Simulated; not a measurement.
Saddle point of C2H7NO, singlet (C₂H₄O (CC=O) + NH₃ → C₂H₄O (C=CO) + NH₃; bonds formed: H1–N7, O5–H6; bonds broken: H1–C2, H6–N7), PBE0-D4/def2-TZVP structure:

H1  (-0.245, -0.264, -0.715)
C2  (0.801, -0.976, 0.272)
C3  (1.019, 0.270, 0.870)
H4  (2.054, 0.662, 0.833)
O5  (0.129, 1.036, 1.313)
H6  (-1.025, 0.876, 0.132)
N7  (-1.187, 0.445, -0.825)
H8  (-0.034, -1.575, 0.634)
H9  (1.664, -1.538, -0.066)
H10  (-1.122, 1.135, -1.562)
H11  (-2.053, -0.072, -0.886)
(Å)

Energies are electronic, without zero-point energy. Barriers and step energies count from the start structure reached by relaxing down the imaginary mode; all methods use the PBE0-D4 structures, on which another method's saddle can fall below an end. Basis: def2-TZVPP, with def2-QZVPP for the basis limit; cores frozen in the correlated methods. B3LYP uses VWN-RPA correlation. Extrapolation: Hartree–Fock as exp(−7.88 √X), correlation as X^−2.97.

```json
{"method": "SPW92", "barrier (eV)": "0.571", "step energy (eV)": "-0.113"}
{"method": "PBE-D4", "barrier (eV)": "1.049", "step energy (eV)": "0.111"}
{"method": "BLYP-D4", "barrier (eV)": "1.218", "step energy (eV)": "0.161"}
{"method": "r2SCAN-D4", "barrier (eV)": "1.171", "step energy (eV)": "0.145"}
{"method": "B97M-V", "barrier (eV)": "1.425", "step energy (eV)": "0.228"}
{"method": "PBE0-D4", "barrier (eV)": "1.233", "step energy (eV)": "0.129"}
{"method": "B3LYP-D4", "barrier (eV)": "?", "step energy (eV)": "0.161"}
{"method": "r2SCAN0-D4", "barrier (eV)": "1.301", "step energy (eV)": "0.144"}
{"method": "BHLYP-D4", "barrier (eV)": "1.577", "step energy (eV)": "0.191"}
{"method": "CAM-B3LYP-D4", "barrier (eV)": "1.393", "step energy (eV)": "0.156"}
{"method": "wB97X-V", "barrier (eV)": "1.489", "step energy (eV)": "0.239"}
{"method": "wB97M-V", "barrier (eV)": "?", "step energy (eV)": "0.185"}
{"method": "B2PLYP", "barrier (eV)": "1.426", "step energy (eV)": "0.190"}
{"method": "PBE-QIDH", "barrier (eV)": "1.375", "step energy (eV)": "0.167"}
{"method": "RPA on PBE", "barrier (eV)": "1.552", "step energy (eV)": "0.247"}
{"method": "HF", "barrier (eV)": "?", "step energy (eV)": "0.366"}
{"method": "MP2", "barrier (eV)": "1.400", "step energy (eV)": "0.194"}
{"method": "CCSD", "barrier (eV)": "1.663", "step energy (eV)": "0.224"}
{"method": "CCSD(T)", "barrier (eV)": "1.524", "step energy (eV)": "0.197"}
```

**Question.** Fill in the withheld barriers. (Judge from chemistry; the value comes from the calculation.)

**Answer.** Computed: wB97M-V 1.445; B3LYP-D4 1.348; HF 2.187 eV. Each is the energy of the saddle less that of the start structure, by the same method.

For comparison, the barrier by CCSD(T) at an estimated basis limit (MP2 extrapolated from triple and quadruple zeta, plus CCSD(T) − MP2 in triple zeta) is 1.502 eV.

No T1 diagnostic of these runs exceeds 0.016.

For scale, one of the runs: CCSD(T)/def2-TZVPP, 222 basis functions, launched by `dft run in.yaml --threads 4 --pin off --events-out ev --progress --plain --max-ram 9574MiB`. Time: 70 s of wall clock on 4 CPU threads of an Arm Neoverse V2; the host was shared. Peak host memory: 3.7 GiB.
